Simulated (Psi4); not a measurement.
**HNO2 (nitrous acid): MP2/cc-pCVTZ (density fitting, density fitting for correlation, sweep point 4)**

Aim: the vertical electron affinity of HNO2 (nitrous acid) at MP2/cc-pCVTZ (density fitting, density fitting for correlation, sweep point 4), from 2 runs. 

Program for the calculation: Psi4 1.11.

## 1. Starting point

HNO2 has 4 atoms, charge 0, and is taken as a singlet. As SMILES, `O=NO`. The shape is that of a GFN2-xTB optimisation.

Bond lengths: O1–N2 1.181 Å, N2–O3 1.392 Å, O3–H4 0.968 Å. Angles: O1–N2–O3 113.7°, N2–O3–H4 106.9°.

## 2. The energy at MP2/cc-pCVTZ (density fitting, density fitting for correlation, sweep point 4)

job.dat

```
memory 1600 MB

molecule {
  O      0.80256669     0.08634159     2.78037294
  N      0.60340845    -0.77747112     0.73185313
  O     -0.67514245     0.78595599    -0.95499199
  H     -0.73081378    -0.09482646    -2.55723408
  units bohr
  symmetry c1
}

set {
  basis cc-pCVTZ
  puream true
  scf_type df
  num_frozen_docc 0
}

E, wfn = energy("mp2", return_wfn=True)
print_variables()
```

Command:

```console
$ psi4 job.dat job.out -n 1
```

job.out (excerpt; [...] marks lines left out):

```text
[...]
  Running in c1 symmetry.
[...]
  Nuclear repulsion =   69.815417200840841
[...]
  Multiplicity = 1
[...]
  Nalpha       = 12
  Nbeta        = 12
[...]
    Number of basis functions: 143
[...]
   @DF-RHF iter   1:  -204.62878404383125   -7.23355e-01   3.45554e-03 ADIIS/DIIS
[...]
   @DF-RHF iter  13:  -204.72144369297445   -1.22782e-11   3.50230e-09 DIIS
[...]
    Orbital Energies [Eh]
    ---------------------
    Doubly Occupied:
       1A    -20.651455     2A    -20.640116     3A    -15.787949
       4A     -1.594709     5A     -1.409451     6A     -0.949445
       7A     -0.786479     8A     -0.726894     9A     -0.680408
      10A     -0.617419    11A     -0.524856    12A     -0.453968
[...]
  @DF-RHF Final Energy:  -204.72144369297445
   => Energetics <=
    Nuclear Repulsion Energy =             69.8154172008408409
    One-Electron Energy =                -419.4274253760667648
    Two-Electron Energy =                 144.8905644822514773
    Total Energy =                       -204.7214436929744465
[...]
 Multipole Moments:
 ------------------------------------------------------------------------------------
     Multipole            Electronic (a.u.)      Nuclear  (a.u.)        Total (a.u.)
 ------------------------------------------------------------------------------------
 L = 1.  Multiply by 2.5417464519 to convert [e a0] to [Debye]
 Dipole X            :          0.3650211           -0.4668098           -0.1017888
 Dipole Y            :         -0.2833556           -0.0751991           -0.3585547
 Dipole Z            :          0.7442905           -1.6570138           -0.9127234
 Magnitude           :                                                    0.9858937
[...]
```

Wall time 4.8 s (1 thread of AMD EPYC 7R43 (Zen 3), shared host); peak memory 0.26 GiB.

## 3. The doublet anion, same level

hno2.in

```
memory 1.6 GB

molecule mol {
  -1 2
  O      0.80256669     0.08634159     2.78037294
  N      0.60340845    -0.77747112     0.73185313
  O     -0.67514245     0.78595599    -0.95499199
  H     -0.73081378    -0.09482646    -2.55723408
  units au
  symmetry c1
}

set {
  reference uhf
  puream true
  scf_type df
  num_frozen_docc 0
  maxiter 100
}

e_tot, wfn = energy("mp2/cc-pCVTZ", return_wfn=True)
print_variables()
```

Command:

```console
$ psi4 hno2.in hno2.out -n 1
```

hno2.out (excerpt; [...] marks lines left out):

```text
[...]
  Running in c1 symmetry.
[...]
  Nuclear repulsion =   69.815417200840841
[...]
  Multiplicity = 2
[...]
  Nalpha       = 13
  Nbeta        = 12
[...]
    Number of basis functions: 143
[...]
   @DF-UHF iter   1:  -204.57042829860291   -6.64999e-01   3.63437e-03 ADIIS/DIIS
[...]
   @DF-UHF iter  15:  -204.68734777294515   -5.82645e-12   5.00381e-09 DIIS
[...]
   @S^2 Observed:                7.667884574E-01
[...]
    Orbital Energies [Eh]
    ---------------------
    Alpha Occupied:
       1A    -20.321247     2A    -20.250307     3A    -15.361282
       4A     -1.246635     5A     -1.088812     6A     -0.642654
       7A     -0.454392     8A     -0.433514     9A     -0.389008
      10A     -0.280208    11A     -0.269797    12A     -0.112358
      13A     -0.036890
    Alpha Virtual:
      14A      0.342684    15A      0.631776    16A      0.682087
      17A      0.795484    18A      0.856913    19A      0.871667
      20A      0.898048    21A      0.973083    22A      1.012675
      23A      1.039384    24A      1.068604    25A      1.072669
[...]
  @DF-UHF Final Energy:  -204.68734777294515
   => Energetics <=
    Nuclear Repulsion Energy =             69.8154172008408409
    One-Electron Energy =                -427.7365144593912873
    Two-Electron Energy =                 153.2337494856053013
    Total Energy =                       -204.6873477729451452
  UHF NO Occupations:
  HONO-2 :   11  A 1.9973241
  HONO-1 :   12  A 1.9954467
[...]
 Multipole Moments:
 ------------------------------------------------------------------------------------
     Multipole            Electronic (a.u.)      Nuclear  (a.u.)        Total (a.u.)
 ------------------------------------------------------------------------------------
 L = 1.  Multiply by 2.5417464519 to convert [e a0] to [Debye]
 Dipole X            :          0.2082945           -0.4668098           -0.2585153
 Dipole Y            :         -0.0318940           -0.0751991           -0.1070930
 Dipole Z            :          0.6338900           -1.6570138           -1.0231238
 Magnitude           :                                                    1.0606986
[...]
```

Wall time 5.7 s (1 thread of AMD EPYC 7R43 (Zen 3), shared host); peak memory 0.27 GiB.

## 4. What came out

At MP2/cc-pCVTZ (density fitting, density fitting for correlation, sweep point 4):

| quantity | value |
| --- | --- |
| singlet HNO2: total energy | -205.56506 Eh |
| singlet HNO2: HOMO energy (Hartree–Fock orbitals) | -12.35 eV |
| singlet HNO2: LUMO energy (Hartree–Fock orbitals) | 2.74 eV |
| singlet HNO2: HOMO–LUMO gap (Hartree–Fock orbitals) | 15.10 eV |
| singlet HNO2: correlation energy | -843.6 mEh |
| doublet anion: total energy | -205.51869 Eh |
| doublet anion: HOMO energy (Hartree–Fock orbitals) (highest over α and β) | -1.00 eV |
| doublet anion: LUMO energy (Hartree–Fock orbitals) (lowest over α and β) | 9.32 eV |
| doublet anion: correlation energy | -831.3 mEh |
| doublet anion: ⟨S²⟩ of the reference determinant | 0.767 |
| vertical electron affinity (to the doublet anion) | -1.262 eV |

The anion lies 1.26 eV (122 kJ/mol) above the neutral: the electron isn't bound at this level, and such a value depends on the basis. Without diffuse functions anions come out too high.
